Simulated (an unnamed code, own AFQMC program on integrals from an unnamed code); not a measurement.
# TaCH₃SF₂, singlet in def2-SVP, levels against AFQMC with the constraint released

```xyz
8

C    -0.9198   -0.0875    0.5969
Ta    0.8409   -0.0405   -0.5918
F     1.9882   -1.3398    0.1187
F     0.2779   -0.2172   -2.3697
S     1.6239    1.9354   -0.2384
H    -1.3996   -1.0775    0.4830
H    -0.6869    0.0766    1.6621
H    -1.6326    0.6933    0.2835
```

Basis def2-SVP with its core potentials. Only valence electrons are correlated. Integrals, coupled cluster, full CI and functionals: unnamed code; the random walks run on the same integrals in our own AFQMC program. ph-AFQMC/CISD is guided by a CISD state made of CCSD amplitudes; releasing the constraint for a short imaginary time cuts its bias at the price of noise, slowly where states lie close. ± is one standard error of the sampling. No spin–orbit coupling. The metal's outer-core s and p shells are frozen, which shifts wave-function levels against functionals.

Determinant: RHF, the one that the program's search chose, which needn't be the lowest solution. The geometry is a PBE0/def2-SVP stationary point of this or a neighbouring charge and spin state.

No full CI on the walks' own integrals is used here. The released AFQMC energy serves as the reference, which it does only where one determinant dominates, the energy is flat over the last release times and near the phaseless one (40 meV or 2 meV an electron, half that with transition metals). On small molecules, where full CI could be run and the noise was under 10 meV, such values lay within 10 meV of it in 19 cases of 20, a flattering rate, since the rule was set on those same cases; what remains of the bias isn't in the error bar.

Cautions: no spin-orbit coupling; outer-core shells of the metal frozen; the released value is read at 1.20 1/Eh with a noise of 19 meV, more than in the cases checked (meV from the phaseless value at times in 1/Eh: -2 ± 14 at 0.24, 6 ± 14 at 0.48, 10 ± 16 at 0.80, 20 ± 19 at 1.20); released reference can be 30 meV off for metals.

- T1 diagnostic: 0.0224
- weight of the determinant in the CISD state: 0.756
- size of the correlated space: 32 electrons in 95 orbitals

| level | correlation energy (eV) |
| --- | --- |
| MP2 | -22.0737 |
| CCSD | -22.3868 |
| CCSD(T) | -23.2072 |

Q: Estimate where phaseless AFQMC with a CISD trial lies against CCSD(T) on the same integrals.

A: 3.79 ± 0.42 mEh below CCSD(T).

Reference: AFQMC with the constraint released, correlation energy -23.290 ± 0.019 eV.

```tsv
level	E − E(reference) (mEh)	share of correlation (%)
CCSD(T)	3.06 ± 0.71	99.64
ph-AFQMC/CISD	-0.73 ± 0.82	100.09
```

Released energies are given only where the last usable release times agree within the noise; a slower fall can still hide under it.

Wall-clock times with 8 atoms in the input: CCSD(T)/def2-SVP in the unnamed code, 4.6 s on one NVIDIA H100 GPU, with one thread of AMD EPYC 7R13 (Zen 3). The hosts and some GPUs were shared with other jobs. The unnamed code was a development build.
